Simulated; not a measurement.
HgI (I4/mmm, No. 139) was calculated with PBE-D3(BJ) (plane waves, PAW).

Numerical settings: plane-wave cutoff 500 eV, scalar-relativistic PAW data made under PBE.

Computed at the level's own relaxed cell.

Q: What does this level give for the volume per atom, lattice constant a and lattice parameter c?

A: 
- volume per atom = 34.84 Å³/atom
- lattice constant a = 4.864 Å
- lattice parameter c = 11.779 Å

Spin–orbit coupling is not included; it can shift volumes and moduli of such heavy elements.

Static lattice: no zero-point or thermal effects.

Computing time: around 6 core-minutes (rough).

The program is an electronic-structure code.
